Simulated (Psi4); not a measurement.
# Al2H6 ((H2Al-mu-H)2): SCAN/cc-pVDZ (sweep point 1)

Aim: the vertical ionisation energy of Al2H6 ((H2Al-mu-H)2) at SCAN/cc-pVDZ (sweep point 1), from 2 runs. Input form: a Python script.

The calculation is run with Psi4 1.11.

### 1 The system as given

Al2H6 has 8 atoms, charge 0, and is taken as a singlet. Geometry: a GFN2-xTB relaxation, a rough one for these elements and not checked as a minimum.

Some angles: Al1–Al5–H4 45.3°, Al1–Al5–H6 149.7°, Al1–Al5–H7 87.6°, Al5–Al1–H8 45.3°, H2–Al1–Al5 150.1°, H3–Al1–Al5 87.5°, H4–Al5–H6 117.4°, H4–Al5–H7 106.0°, H6–Al5–H7 122.7°, H2–Al1–H3 122.4°.

### 2 The energy at SCAN/cc-pVDZ (sweep point 1)

File calc.py:

```python
import psi4

psi4.set_memory('1600 MB')
psi4.set_num_threads(1)
psi4.set_output_file('psi4.out', False)

geom = psi4.geometry("""
Al    -0.352220     0.504670    -1.140050
H     -0.405500     1.657990    -2.182450
H     -1.047740    -0.865200    -1.376770
H     -0.714070     0.919060     0.615110
Al     0.405410    -0.405650     1.163050
H      1.156470    -0.196140     2.508820
H     -0.298360    -1.740920     0.792220
H      1.256010     0.126190    -0.379940
symmetry c1
""")

psi4.set_options(dict(basis='cc-pVDZ', reference='rks', puream=True, scf_type='pk', dft_radial_points=99, dft_spherical_points=590))

e_tot, wfn = psi4.energy('SCAN', return_wfn=True)
print(f'total energy {e_tot:.8f} hartree = {e_tot * 27.211386:.5f} eV')
for k, v in sorted(psi4.core.scalar_variables().items()):
    print(f'{k:45s} {v:18.10f}')
```

Started as:

```
python calc.py
```

psi4.out:

```text
[...]
  Running in c1 symmetry.
[...]
  Nuclear repulsion =   78.024575075679223
[...]
  Multiplicity = 1
[...]
  Nalpha       = 16
  Nbeta        = 16
[...]
    Number of basis functions: 66
[...]
   @RKS iter   1:  -488.37069493504549   -4.27024e-01   3.46973e-03 ADIIS/DIIS
[...]
   @RKS iter   7:  -488.42690500810710   -6.16518e-09   2.45890e-07 DIIS
[...]
    Orbital Energies [Eh]
    ---------------------
    Doubly Occupied:
       1A    -55.772215     2A    -55.772055     3A     -4.089022
       4A     -4.088871     5A     -2.628096     6A     -2.627927
       7A     -2.625285     8A     -2.624693     9A     -2.621587
      10A     -2.621345    11A     -0.476128    12A     -0.362795
      13A     -0.314758    14A     -0.313926    15A     -0.302064
      16A     -0.260802
[...]
  @RKS Final Energy:  -488.42690500810710
   => Energetics <=
    Nuclear Repulsion Energy =             78.0245750756792233
    One-Electron Energy =                -832.6285290918564215
    Two-Electron Energy =                 305.6923712388737613
    DFT Exchange-Correlation Energy =     -39.5153222308036547
    Empirical Dispersion Energy =           0.0000000000000000
    VV10 Nonlocal Energy =                  0.0000000000000000
    Total Energy =                       -488.4269050081070986
[...]
 Multipole Moments:
 ------------------------------------------------------------------------------------
     Multipole            Electronic (a.u.)      Nuclear  (a.u.)        Total (a.u.)
 ------------------------------------------------------------------------------------
 L = 1.  Multiply by 2.5417464519 to convert [e a0] to [Debye]
 Dipole X            :          0.3552550           -0.1859853            0.1692697
 Dipole Y            :          0.6650494           -0.3462355            0.3188139
 Dipole Z            :          0.1549416           -0.0804310            0.0745105
 Magnitude           :                                                    0.3685734
[...]
```

On the terminal:

```text
total energy -488.42690501 hartree = -13290.77304 eV
CURRENT ENERGY                                   -488.4269050081
CURRENT REFERENCE ENERGY                         -488.4269050081
DD SOLVATION ENERGY                                 0.0000000000
DFT FUNCTIONAL TOTAL ENERGY                      -488.4269050081
DFT TOTAL ENERGY                                 -488.4269050081
DFT VV10 ENERGY                                     0.0000000000
DFT XC ENERGY                                     -39.5153222308
GRID ELECTRONS ALPHA                               15.9999972699
GRID ELECTRONS BETA                                15.9999972699
GRID ELECTRONS TOTAL                               31.9999945398
NUCLEAR REPULSION ENERGY                           78.0245750757
ONE-ELECTRON ENERGY                              -832.6285290919
PCM POLARIZATION ENERGY                             0.0000000000
PE ENERGY                                           0.0000000000
SCF ITERATION ENERGY                             -488.4269050081
SCF ITERATIONS                                      7.0000000000
SCF TOTAL ENERGY                                 -488.4269050081
TWO-ELECTRON ENERGY                               305.6923712389
XC GRID RADIAL POINTS                              99.0000000000
XC GRID SPHERICAL POINTS                          590.0000000000
XC GRID TOTAL POINTS                           443028.0000000000
```

Wall time 35 s (1 thread of Intel Xeon Platinum 8259CL at 2.50GHz (Skylake/Cascade Lake), shared host); peak memory 1 GiB.

### 3 The doublet cation, same level

File al2h6.py:

```python
import psi4

psi4.set_memory(1600000000)
psi4.set_num_threads(1)
psi4.set_output_file('al2h6.out', False)

m = psi4.geometry("""
1 2
Al    -0.352220     0.504670    -1.140050
H     -0.405500     1.657990    -2.182450
H     -1.047740    -0.865200    -1.376770
H     -0.714070     0.919060     0.615110
Al     0.405410    -0.405650     1.163050
H      1.156470    -0.196140     2.508820
H     -0.298360    -1.740920     0.792220
H      1.256010     0.126190    -0.379940
symmetry c1
""")

psi4.set_options({
    'reference': 'uks',
    'puream': True,
    'scf_type': 'pk',
    'dft_radial_points': 99,
    'dft_spherical_points': 590,
    'maxiter': 150,
})

e = psi4.energy("scan/cc-pVDZ", molecule=m)
print(f'total energy {e:.8f} hartree = {e * 27.211386:.5f} eV')
for k, v in sorted(psi4.core.scalar_variables().items()):
    print(f'{k:45s} {v:18.10f}')
```

Started as:

```
python al2h6.py
```

al2h6.out:

```text
[...]
  Running in c1 symmetry.
[...]
  Nuclear repulsion =   78.024575075679223
[...]
  Multiplicity = 2
[...]
  Nalpha       = 16
  Nbeta        = 15
[...]
    Number of basis functions: 66
[...]
   @UKS iter   1:  -488.04284897056442   -9.91779e-02   2.11031e-03 ADIIS/DIIS
[...]
   @UKS iter  10:  -488.06311673773018   -2.73278e-08   4.35839e-07 DIIS
[...]
   @S^2 Observed:                7.643943995E-01
[...]
    Orbital Energies [Eh]
    ---------------------
    Alpha Occupied:
       1A    -56.003341     2A    -56.003169     3A     -4.318035
       4A     -4.317861     5A     -2.855963     6A     -2.855790
       7A     -2.854331     8A     -2.854107     9A     -2.852526
      10A     -2.851856    11A     -0.693061    12A     -0.598644
      13A     -0.555556    14A     -0.532712    15A     -0.517647
      16A     -0.507798
    Alpha Virtual:
      17A     -0.246202    18A     -0.235604    19A     -0.191567
      20A     -0.172009    21A     -0.170738    22A     -0.129393
      23A     -0.100253    24A     -0.056808    25A     -0.035988
[...]
  @UKS Final Energy:  -488.06311673773018
   => Energetics <=
    Nuclear Repulsion Energy =             78.0245750756792233
    One-Electron Energy =                -825.3899845580633610
    Two-Electron Energy =                 298.5072915146856758
    DFT Exchange-Correlation Energy =     -39.2049987700316649
    Empirical Dispersion Energy =           0.0000000000000000
    VV10 Nonlocal Energy =                  0.0000000000000000
    Total Energy =                       -488.0631167377301836
[...]
 Multipole Moments:
 ------------------------------------------------------------------------------------
     Multipole            Electronic (a.u.)      Nuclear  (a.u.)        Total (a.u.)
 ------------------------------------------------------------------------------------
 L = 1.  Multiply by 2.5417464519 to convert [e a0] to [Debye]
 Dipole X            :          0.1251637           -0.1859853           -0.0608216
 Dipole Y            :          0.2277899           -0.3462355           -0.1184456
 Dipole Z            :          0.0504691           -0.0804310           -0.0299620
 Magnitude           :                                                    0.1364784
[...]
```

On the terminal:

```text
total energy -488.06311674 hartree = -13280.87386 eV
CURRENT ENERGY                                   -488.0631167377
CURRENT REFERENCE ENERGY                         -488.0631167377
DD SOLVATION ENERGY                                 0.0000000000
DFT FUNCTIONAL TOTAL ENERGY                      -488.0631167377
DFT TOTAL ENERGY                                 -488.0631167377
DFT VV10 ENERGY                                     0.0000000000
DFT XC ENERGY                                     -39.2049987700
GRID ELECTRONS ALPHA                               15.9999975814
GRID ELECTRONS BETA                                14.9999968220
GRID ELECTRONS TOTAL                               30.9999944034
NUCLEAR REPULSION ENERGY                           78.0245750757
ONE-ELECTRON ENERGY                              -825.3899845581
PCM POLARIZATION ENERGY                             0.0000000000
PE ENERGY                                           0.0000000000
SCF ITERATION ENERGY                             -488.0631167377
SCF ITERATIONS                                     10.0000000000
SCF TOTAL ENERGY                                 -488.0631167377
TWO-ELECTRON ENERGY                               298.5072915147
XC GRID RADIAL POINTS                              99.0000000000
XC GRID SPHERICAL POINTS                          590.0000000000
XC GRID TOTAL POINTS                           443028.0000000000
```

It took 61 s on 1 thread of Intel Xeon Platinum 8259CL at 2.50GHz (Skylake/Cascade Lake), shared host; peak memory 1 GiB.

### 4 Summary of results

At SCAN/cc-pVDZ (sweep point 1):

| quantity | value |
| --- | --- |
| singlet Al2H6: total energy | -488.42691 Eh |
| singlet Al2H6: dipole moment | 0.94 D |
| singlet Al2H6: HOMO energy | -7.10 eV |
| singlet Al2H6: LUMO energy | -1.53 eV |
| singlet Al2H6: HOMO–LUMO gap | 5.57 eV |
| doublet cation: total energy | -488.06312 Eh |
| doublet cation: HOMO energy (highest over α and β) | -13.72 eV |
| doublet cation: LUMO energy (lowest over α and β) | -12.66 eV |
| doublet cation: ⟨S²⟩ | 0.764 |
| vertical ionisation energy (to the doublet cation) | 9.899 eV |

The vertical ionisation energy comes to 9.90 eV (228 kcal/mol). The negative HOMO energy of the first species, 7.10 eV, lies 2.80 eV below that difference.
